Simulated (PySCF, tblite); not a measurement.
# C2H5N: diradical character

Aim: compute the diradical character of C2H5N (`C[C]N`).

Computed with tblite 0.8.0 and PySCF 2.14.0 and routines of our own; the level stands in each step. Atoms count from 0.

## (1) The starting structure

8 atoms, charge 0, high-spin multiplicity 3; geometry from: distance geometry.

## (2) Optimising the geometry with GFN2-xTB, multiplicity 3

What the job is given:

```
{"job": {"kind": "relax", "method": "GFN2-xTB"}, "charge": 0, "multiplicity": 3}
C     -0.075400     1.034200    -0.365600
C      0.923700    -0.056700     0.006700
N     -1.375800     0.402700    -0.137800
H      0.808800    -0.830900    -0.793500
H      1.946700     0.311900     0.120000
H      0.508900    -0.499600     0.942200
H     -1.310300    -0.512300    -0.657200
H     -1.426600     0.150700     0.885300
```

On the command line:

```
$ OMP_NUM_THREADS=1 python exch_run.py task.json out
```

One launch serves the whole session: the jobs run in the order shown.

Output:

```text
step      E/eV     max force
  0    -259.19686    3.394
  1    -259.41204    1.493
  2    -259.51079    1.219
  3    -259.57493    0.879
  4    -259.79956    1.065
  5    -259.94424    1.094
  6    -260.06618    1.129
  7    -260.10887    0.822
  8    -260.16719    0.833
  9    -260.19320    0.667
 10    -260.21480    0.309
 11    -260.22389    0.234
 12    -260.22894    0.229
 13    -260.23182    0.157
 14    -260.23333    0.084
 15    -260.23395    0.055
 16    -260.23420    0.036
 17    -260.23431    0.034
 18    -260.23440    0.036
 19    -260.23456    0.042
 20    -260.23476    0.046
 21    -260.23504    0.061
 22    -260.23533    0.055
 23    -260.23556    0.039
 24    -260.23574    0.040
 25    -260.23589    0.036
 26    -260.23602    0.034
 27    -260.23613    0.033
 28    -260.23625    0.036
 29    -260.23639    0.041
 30    -260.23653    0.031
 31    -260.23662    0.019
```

Along the way:

```
step  energy from step 0 (eV)  largest force (eV/Å)
   0                   0.0000                3.3937
   1                  -0.2152                1.4928
   2                  -0.3139                1.2191
   3                  -0.3781                0.8790
   4                  -0.6027                1.0651
   5                  -0.7474                1.0943
   6                  -0.8693                1.1293
   7                  -0.9120                0.8218
   8                  -0.9703                0.8332
   9                  -0.9963                0.6675
  10                  -1.0179                0.3085
  11                  -1.0270                0.2345
  12                  -1.0321                0.2295
  13                  -1.0350                0.1575
  14                  -1.0365                0.0844
  15                  -1.0371                0.0551
  16                  -1.0373                0.0363
  17                  -1.0374                0.0342
  18                  -1.0375                0.0357
  19                  -1.0377                0.0417
  20                  -1.0379                0.0457
  21                  -1.0382                0.0605
  22                  -1.0385                0.0548
  23                  -1.0387                0.0389
  24                  -1.0389                0.0401
  25                  -1.0390                0.0358
  26                  -1.0392                0.0340
  27                  -1.0393                0.0331
  28                  -1.0394                0.0362
  29                  -1.0395                0.0409
  30                  -1.0397                0.0314
  31                  -1.0398                0.0190
```

Close pairs (by a distance rule), those that changed most:

```
 bond  before (Å)  after (Å)  change (Å)
C0–N2       1.463      1.352      -0.111
C0–C1       1.525      1.473      -0.052
N2–H7       1.055      1.017      -0.038
N2–H6       1.054      1.017      -0.037
C1–H3       1.119      1.100      -0.020
C1–H5       1.115      1.099      -0.016
C1–H4       1.093      1.088      -0.005
```

The final coordinates are the input of the step that follows.

## (3) Optimising the geometry at PBE0-D3(BJ)/def2-SVP, multiplicity 3

What the job is given:

```
{"job": {"kind": "geom", "xc": "PBE0", "basis": "def2-SVP", "d3": "d3bj", "grid": 1, "mult": 3}, "charge": 0, "multiplicity": 3}
C     -0.116356     0.692873    -0.236779
C      1.080626    -0.125760     0.023482
N     -1.427391     0.383804    -0.117241
H      1.206247    -0.916651    -0.730271
H      1.973407     0.495943     0.003305
H      1.024335    -0.614752     1.005729
H     -1.871196    -0.222660    -0.802937
H     -1.851557     0.326027     0.805682
```

Output:

```text
step   0  E = -133.58704686  max force = 0.007949
step   1  E = -133.58738557  max force = 0.001238
step   2  E = -133.58737665  max force = 0.002563
step   3  E = -133.58744405  max force = 0.000950
step   4  E = -133.58747021  max force = 0.000566
step   5  E = -133.58749497  max force = 0.000477
step   6  E = -133.58750820  max force = 0.000269
optimisation converged
```

Run time: 10 s. Hardware: 1 thread of Arm Neoverse V2, shared host; peak memory 0.29 GiB.

Along the way:

```
step  energy from step 0 (eV)  largest force component (eV/Å)
   0                   0.0000                          0.4088
   1                  -0.0092                          0.0637
   2                  -0.0090                          0.1318
   3                  -0.0108                          0.0489
   4                  -0.0115                          0.0291
   5                  -0.0122                          0.0245
   6                  -0.0126                          0.0138
```

Close pairs (by a distance rule), those that changed most:

```
 bond  before (Å)  after (Å)  change (Å)
C1–H4       1.088      1.100      +0.012
C1–H5       1.099      1.109      +0.011
C1–H3       1.100      1.109      +0.010
C0–C1       1.473      1.480      +0.007
C0–N2       1.352      1.356      +0.004
N2–H6       1.017      1.018      +0.000
N2–H7       1.017      1.018      +0.000
```

The final coordinates are the input of the step that follows.

```
                       at the end point  value
point group (found at 0.08 Å tolerance)     Cs
                      dipole moment (D)    n/a
                                   ⟨S²⟩  2.006
```

## (4) Relaxing the molecule at PBE0-D3(BJ)/def2-SVP, multiplicity 1 (broken symmetry allowed)

What the job is given:

```
{"job": {"kind": "geom", "xc": "PBE0", "basis": "def2-SVP", "d3": "d3bj", "grid": 1, "mult": 1, "from_first": true, "bs": true}, "charge": 0, "multiplicity": 1}
C     -0.126797     0.716725    -0.170818
C      1.084531    -0.108673     0.033703
N     -1.434971     0.364199    -0.107893
H      1.134747    -0.952401    -0.684874
H      2.001199     0.486241    -0.090344
H      1.111881    -0.554621     1.049113
H     -1.868016    -0.150906    -0.871415
H     -1.884458     0.218261     0.793498
```

Output:

```text
step   0  E = -133.56794803  max force = 0.009359
step   1  E = -133.56816657  max force = 0.004683
step   2  E = -133.56862964  max force = 0.011683
step   3  E = -133.56807127  max force = 0.028535
step   4  E = -133.56923283  max force = 0.015801
step   5  E = -133.57027811  max force = 0.026907
step   6  E = -133.57201951  max force = 0.089609
step   7  E = -133.58202232  max force = 0.090368
step   8  E = -133.60184223  max force = 0.038549
step   9  E = -133.62619971  max force = 0.053449
step  10  E = -133.63437089  max force = 0.011554
step  11  E = -133.63611212  max force = 0.003389
step  12  E = -133.63635543  max force = 0.003733
step  13  E = -133.63701878  max force = 0.006499
step  14  E = -133.63628785  max force = 0.020010
step  15  E = -133.63848075  max force = 0.008575
step  16  E = -133.63900655  max force = 0.006559
step  17  E = -133.63960141  max force = 0.003507
step  18  E = -133.63975337  max force = 0.001587
step  19  E = -133.63978035  max force = 0.000609
step  20  E = -133.63978698  max force = 0.000099
optimisation converged
```

Wall time 36 s (1 thread of Arm Neoverse V2, shared host); peak memory 0.29 GiB.

Relaxation path: (the energy doesn't fall at every step)

```
step  energy from step 0 (eV)  largest force component (eV/Å)
   0                   0.0000                          0.4813
   1                  -0.0059                          0.2408
   2                  -0.0185                          0.6008
   3                  -0.0034                          1.4673
   4                  -0.0350                          0.8125
   5                  -0.0634                          1.3836
   6                  -0.1108                          4.6079
   7                  -0.3830                          4.6469
   8                  -0.9223                          1.9823
   9                  -1.5851                          2.7485
  10                  -1.8075                          0.5941
  11                  -1.8548                          0.1743
  12                  -1.8615                          0.1920
  13                  -1.8795                          0.3342
  14                  -1.8596                          1.0290
  15                  -1.9193                          0.4409
  16                  -1.9336                          0.3373
  17                  -1.9498                          0.1803
  18                  -1.9539                          0.0816
  19                  -1.9547                          0.0313
  20                  -1.9548                          0.0051
```

Distances of close pairs at the start and the end, largest changes first:

```
 bond  before (Å)  after (Å)  change (Å)
C0–N2       1.356      1.304      -0.053
N2–H6       1.018      1.033      +0.015
C0–C1       1.480      1.489      +0.009
C1–H5       1.109      1.103      -0.007
C1–H3       1.109      1.115      +0.006
C1–H4       1.100      1.103      +0.003
N2–H7       1.018      1.016      -0.002
```

Where it ended (Å):

```
atom     x (Å)     y (Å)     z (Å)
  C0  -0.19151   0.60275   0.58961
  C1   0.99419  -0.12805   0.06321
  N2  -1.28855   0.24552  -0.01741
  H3   0.79601  -0.86450  -0.75006
  H4   1.73205   0.60807  -0.29678
  H5   1.49404  -0.64630   0.89816
  H6  -1.33711  -0.45947  -0.77098
  H7  -2.18100   0.66081   0.23523
```

```
                       at the end point  value
point group (found at 0.08 Å tolerance)     Cs
                      dipole moment (D)    n/a
                                   ⟨S²⟩  0.000
```

## (5) Diradical character: CASSCF and SC-NEVPT2/def2-TZVP (2,2), geometry of multiplicity 3

Settings changed since step 4:

```diff
@@ -1,2 +1,2 @@
-{"job": {"kind": "geom", "xc": "PBE0", "basis": "def2-SVP", "d3": "d3bj", "grid": 1, "mult": 1, "from_first": true, "bs": true}, "charge": 0, "multiplicity": 1}
+{"job": {"kind": "cas", "basis": "def2-TZVP", "active": "magnetic"}, "charge": 0, "high_spin_multiplicity": 3}
 C     -0.126797     0.716725    -0.170818
```

With the program's defaults for keys left out, this is: CASSCF and SC-NEVPT2/def2-TZVP spin states, gas phase.

Output:

```text
start orbitals: natural orbitals of the high-spin HF determinant (converged)
active space: 2 electrons in 2 orbitals, 11 closed; orbitals optimised for multiplicities 3 1
macro   0  E = -133.0116068944  dE =  0.000e+00  |g| = 1.625e-01
macro   1  E = -133.0151027645  dE = -3.496e-03  |g| = 4.204e-02
macro   2  E = -133.0155667176  dE = -4.640e-04  |g| = 1.530e-02
macro   3  E = -133.0155984010  dE = -3.168e-05  |g| = 6.439e-03
macro   4  E = -133.0156052583  dE = -6.857e-06  |g| = 2.127e-03
macro   5  E = -133.0156059398  dE = -6.815e-07  |g| = 7.337e-04
macro   6  E = -133.0156060695  dE = -1.297e-07  |g| = 2.574e-04
macro   7  E = -133.0156060861  dE = -1.662e-08  |g| = 1.216e-04
CASSCF converged, mean energy = -133.0156060861
2S+1 = 3  root 0  E(CAS) = -133.03774234  E(NEVPT2) = -133.53300278  occupations 1.000 1.000
2S+1 = 1  root 0  E(CAS) = -132.99346983  E(NEVPT2) = -133.49234129  occupations 1.581 0.419
2S+1 = 1  root 1  E(CAS) = -132.93972760  E(NEVPT2) = -133.47969448  occupations 1.011 0.989
2S+1 = 1  root 2  E(CAS) = -132.87302961  E(NEVPT2) = -133.42358082  occupations 1.581 0.419
D(spin-spin) = 0.6185 cm-1, E/D = 0.192
D(spin-orbit) = 0.0311 cm-1, D(total) = 0.6496 cm-1, E/D = 0.182
```

Run time: 3 s. Hardware: 1 thread of Arm Neoverse V2, shared host; peak memory 0.35 GiB.

In short:

```
                   quantity          value
                 J (CASSCF)      4858 cm⁻¹
                 J (NEVPT2)      4462 cm⁻¹
low less high spin (NEVPT2)  25.5 kcal/mol
         diradical index y0           0.42
               zero-field D     0.650 cm⁻¹
```

Mulliken spin populations of the high-spin state:

```
atom  value (e)
  C0       1.83
  C1       0.00
  N2       0.06
  H3       0.03
  H4       0.00
  H5       0.03
  H6       0.03
  H7       0.03
```

Orbitals, density, ELF and potential are computed afterwards from the orbital file.

The spin density lies nearest to C0 80 %.

## (6) Diradical character: CASSCF and SC-NEVPT2/def2-TZVP (2,2), geometry of multiplicity 3

Settings changed since step 5:

```diff
@@ -1,2 +1,2 @@
-{"job": {"kind": "cas", "basis": "def2-TZVP", "active": "magnetic"}, "charge": 0, "high_spin_multiplicity": 3}
+{"job": {"kind": "cas", "basis": "def2-TZVP", "active": "natural", "max": 8, "thr": 0.006, "orbitals": "high"}, "charge": 0, "high_spin_multiplicity": 3}
 C     -0.126797     0.716725    -0.170818
```

Method: CASSCF and SC-NEVPT2/def2-TZVP spin states, gas phase.

Output:

```text
start orbitals: natural orbitals of the high-spin HF determinant (converged)
active space: 2 electrons in 2 orbitals, 11 closed; orbitals optimised for multiplicities 3
macro   0  E = -133.0410221776  dE =  0.000e+00  |g| = 2.547e-02
macro   1  E = -133.0412138658  dE = -1.917e-04  |g| = 1.140e-02
macro   2  E = -133.0412622097  dE = -4.834e-05  |g| = 4.903e-03
macro   3  E = -133.0412674433  dE = -5.234e-06  |g| = 2.344e-03
macro   4  E = -133.0412690981  dE = -1.655e-06  |g| = 8.119e-04
macro   5  E = -133.0412692376  dE = -1.395e-07  |g| = 4.087e-04
macro   6  E = -133.0412692607  dE = -2.309e-08  |g| = 1.338e-04
CASSCF converged, mean energy = -133.0412692607
2S+1 = 3  root 0  E(CAS) = -133.04126926  E(NEVPT2) = -133.53279160  occupations 1.000 1.000
2S+1 = 1  root 0  E(CAS) = -132.98160715  E(NEVPT2) = -133.48892552  occupations 1.527 0.473
2S+1 = 1  root 1  E(CAS) = -132.95123262  E(NEVPT2) = -133.47816701  occupations 1.010 0.990
2S+1 = 1  root 2  E(CAS) = -132.87569721  E(NEVPT2) = -133.42271951  occupations 1.527 0.473
D(spin-spin) = 0.6590 cm-1, E/D = 0.149
D(spin-orbit) = 0.0309 cm-1, D(total) = 0.6899 cm-1, E/D = 0.142
```

It took 1.8 s on 1 thread of Arm Neoverse V2, shared host; peak memory 0.31 GiB.

J and the spin gap of this run are not to be taken as properties: the orbitals were optimised for multiplicity 3 alone, so the other state lies too high.

## (7) Diradical character: HF/def2-TZVP, geometry of multiplicity 3

Settings changed since step 6:

```diff
@@ -1,2 +1,2 @@
-{"job": {"kind": "cas", "basis": "def2-TZVP", "active": "natural", "max": 8, "thr": 0.006, "orbitals": "high"}, "charge": 0, "high_spin_multiplicity": 3}
+{"job": {"kind": "bs", "xc": "HF", "basis": "def2-TZVP", "rks": true, "grid": 1}, "charge": 0, "high_spin_multiplicity": 3}
 C     -0.126797     0.716725    -0.170818
```

With the program's defaults for keys left out, this is: HF/def2-TZVP high-spin, broken-symmetry and restricted single points, gas phase.

Output:

```text
high-spin state, multiplicity 3
final grid: 60272 points
cycle   1  E = -132.9726019370  dE =  3.101e-01  |g| = 2.473e-01  |ddm| = 1.804e+00
cycle   2  E = -133.0308880113  dE = -5.829e-02  |g| = 1.008e-01  |ddm| = 5.885e-01
cycle   3  E = -133.0425979317  dE = -1.171e-02  |g| = 4.650e-02  |ddm| = 1.959e-01
cycle   4  E = -133.0459666980  dE = -3.369e-03  |g| = 2.301e-02  |ddm| = 1.235e-01
cycle   5  E = -133.0470747571  dE = -1.108e-03  |g| = 1.094e-02  |ddm| = 7.105e-02
cycle   6  E = -133.0473640918  dE = -2.893e-04  |g| = 5.150e-03  |ddm| = 3.725e-02
cycle   7  E = -133.0474160069  dE = -5.192e-05  |g| = 1.813e-03  |ddm| = 1.639e-02
cycle   8  E = -133.0474227350  dE = -6.728e-06  |g| = 7.825e-04  |ddm| = 5.281e-03
cycle   9  E = -133.0474240306  dE = -1.296e-06  |g| = 2.980e-04  |ddm| = 2.356e-03
cycle  10  E = -133.0474242062  dE = -1.756e-07  |g| = 1.026e-04  |ddm| = 7.895e-04
cycle  11  E = -133.0474242251  dE = -1.888e-08  |g| = 3.897e-05  |ddm| = 2.102e-04
cycle  12  E = -133.0474242278  dE = -2.705e-09  |g| = 1.609e-05  |ddm| = 9.116e-05
converged SCF energy = -133.0474242278

broken-symmetry state, M_S = 0, start: spins of the second site flipped
final grid: 27840 points
cycle   1  E = -133.0175374262  dE = -9.962e-03  |g| = 3.669e-02  |ddm| = 1.584e-01
cycle   2  E = -133.0190871905  dE = -1.550e-03  |g| = 1.637e-02  |ddm| = 7.402e-02
cycle   3  E = -133.0197041648  dE = -6.170e-04  |g| = 7.571e-03  |ddm| = 6.563e-02
cycle   4  E = -133.0198667895  dE = -1.626e-04  |g| = 4.350e-03  |ddm| = 2.472e-02
cycle   5  E = -133.0199525087  dE = -8.572e-05  |g| = 1.543e-03  |ddm| = 2.338e-02
cycle   6  E = -133.0199631722  dE = -1.066e-05  |g| = 8.012e-04  |ddm| = 6.761e-03
cycle   7  E = -133.0199652800  dE = -2.108e-06  |g| = 3.816e-04  |ddm| = 3.016e-03
cycle   8  E = -133.0199658692  dE = -5.892e-07  |g| = 2.026e-04  |ddm| = 1.527e-03
cycle   9  E = -133.0199660458  dE = -1.767e-07  |g| = 1.570e-04  |ddm| = 7.387e-04
cycle  10  E = -133.0199661597  dE = -1.139e-07  |g| = 1.478e-04  |ddm| = 4.876e-04
cycle  11  E = -133.0199663319  dE = -1.722e-07  |g| = 1.387e-04  |ddm| = 7.028e-04
cycle  12  E = -133.0199668780  dE = -5.461e-07  |g| = 1.073e-04  |ddm| = 2.620e-03
cycle  13  E = -133.0199674572  dE = -5.792e-07  |g| = 5.316e-05  |ddm| = 4.580e-03
cycle  14  E = -133.0199675731  dE = -1.160e-07  |g| = 2.142e-05  |ddm| = 2.542e-03
cycle  15  E = -133.0199675792  dE = -6.079e-09  |g| = 9.940e-06  |ddm| = 5.566e-04
converged SCF energy = -133.0199675792

<S^2> high spin = 2.0181, broken symmetry = 0.9790
E(HS) - E(BS) = -6026.04 cm-1
J_noodleman = 6026.04 cm-1
J_unprojected = 3013.02 cm-1
J_yamaguchi = 5799.25 cm-1

restricted closed-shell singlet
final grid: 27840 points
cycle   1  E = -132.9721471403  dE = -1.392e-02  |g| = 4.948e-02  |ddm| = 4.155e-01
cycle   2  E = -132.9732438761  dE = -1.097e-03  |g| = 1.879e-02  |ddm| = 1.453e-01
cycle   3  E = -132.9734288907  dE = -1.850e-04  |g| = 8.709e-03  |ddm| = 5.722e-02
cycle   4  E = -132.9734832541  dE = -5.436e-05  |g| = 2.466e-03  |ddm| = 4.247e-02
cycle   5  E = -132.9734885249  dE = -5.271e-06  |g| = 8.044e-04  |ddm| = 1.452e-02
cycle   6  E = -132.9734892540  dE = -7.291e-07  |g| = 2.161e-04  |ddm| = 5.872e-03
cycle   7  E = -132.9734893094  dE = -5.531e-08  |g| = 9.554e-05  |ddm| = 1.467e-03
cycle   8  E = -132.9734893197  dE = -1.032e-08  |g| = 3.018e-05  |ddm| = 6.638e-04
cycle   9  E = -132.9734893215  dE = -1.877e-09  |g| = 1.890e-05  |ddm| = 1.853e-04
converged SCF energy = -132.9734893215
```

It took 2.1 s on 1 thread of Arm Neoverse V2, shared host; peak memory 0.31 GiB.

In short:

```
                                                                           quantity          value
                                                                      J (Yamaguchi)      5799 cm⁻¹
                                                      low less high spin, projected  33.5 kcal/mol
closed shell less high spin (no spin gap: the broken-symmetry state lies far lower)  46.4 kcal/mol
```

(Continued in part 2 of 4.)
